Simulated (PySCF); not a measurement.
The PySCF input:
```python
from pyscf import gto, scf, dft

mol = gto.Mole()
mol.atom = '''
    C     1.140799   -0.410478   -0.009101
    C    -0.151040    0.496083   -0.000111
    O    -1.285991   -0.127858    0.012020
    H     0.019122    1.207797    0.901829
    H     0.002732    1.202400   -0.909209
    H     2.050888    0.196714   -0.019148
    H     1.146313   -1.046208    0.876113
    H     1.130325   -1.051473   -0.890466
'''
mol.basis = '6-31g**'
mol.charge = 0
mol.spin = 3
mol.verbose = 4
mol.build()

mf = dft.UKS(mol)
mf.xc = 'm062x'
mf.kernel()
```

Question: What does this run give for the nuclear repulsion energy, HOMO energy?

Answer: 
* **nuclear repulsion energy**: 74.3465 Eh
* **HOMO energy**: -0.60 eV

The input sets three unpaired electrons, so the HOMO is the highest occupied spin-up level of a quartet. This is an excited state of the ethoxy radical, whose ground state is a doublet.
